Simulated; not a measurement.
Input file:

```yaml
crystal:
  periodic: [false, false, false]
  atoms:
    - {symbol: Sb, position_ang: [0.000000, 0.000000, 0.000000]}
    - {symbol: H, position_ang: [0.000000, 0.000000, 5.157000]}
basis:
  gaussian: {orbitals: def2-TZVPP}
total_charge: 1
magnetization: {spin_polarized: true, initial_magnetization: 3}
correlation: {method: ccsdt, electrons: outside_noble_gas}
accuracy: high
output: {forces: true}
```

```sh
$ dft run in.yaml --threads 1 --pin off --events-out ev --progress --plain --max-ram 2393MiB
```

Output:

```
932 factors; integrals over basis functions are off by at most 3.2e-8 eV
mean field evaluation 1: about -6510.7159 eV, gradient 9.4e0 eV
mean field evaluation 2: about -6510.7274 eV, gradient 9.4e0 eV
mean field evaluation 4: about -6515.8973 eV, gradient 4.4e0 eV
mean field evaluation 8: about -6516.0856 eV, gradient 1.6e-1 eV
mean field evaluation 16: about -6516.0842 eV, gradient 5.2e-1 eV
mean field evaluation 32: about -6516.0876 eV, gradient 8.9e-3 eV
mean field evaluation 64: about -6515.6074 eV, gradient 6.5e0 eV
mean field evaluation 96: about -6516.0851 eV, gradient 2.5e-1 eV
mean field evaluation 128: about -6516.0859 eV, gradient 2.1e-3 eV
mean field evaluation 160: about -6516.0877 eV, gradient 7.3e-4 eV
...
cycle  13  -1.64815877 eV  change    4.7e-8 eV  update   9.4e-8
cycle  14  -1.64815880 eV  change   -3.3e-8 eV  update   3.1e-8
cycle  15  -1.64815879 eV  change    1.4e-8 eV  update   2.1e-8
cycle  16  -1.64815880 eV  change   -1.2e-8 eV  update   1.6e-8
cycle  17  -1.64815881 eV  change   -1.0e-8 eV  update   1.4e-8
cycle  18  -1.64815882 eV  change   -8.8e-9 eV  update   8.0e-9
cycle  19  -1.64815882 eV  change   -1.5e-9 eV  update   4.2e-9
cycle  20  -1.64815882 eV  change    1.6e-9 eV  update   1.9e-9
cycle  21  -1.64815882 eV  change   4.5e-10 eV  update  7.2e-10
cycle  22  -1.64815882 eV  change  -1.7e-10 eV  update  2.7e-10
the calculation of the forces begins
Total energy: -6517.73582599 eV, -239.5223737251 hartree
Atom 0 at     0.000000     0.000000     0.000000 Å, force     0.000000    -0.000000     0.006172 eV/Å
Atom 1 at     0.000000     0.000000     5.157000 Å, force    -0.000000     0.000000    -0.006172 eV/Å
Dipole moment:     0.000000    -0.000000    -0.084553 e Å
```

Forces (eV/Å):
```
Sb   0.000  0.000  0.006
H    0.000  0.000 -0.006
```

Ran on 1 thread of Arm Neoverse V2, shared host: 2 min wall, 0.92 GiB peak host memory.
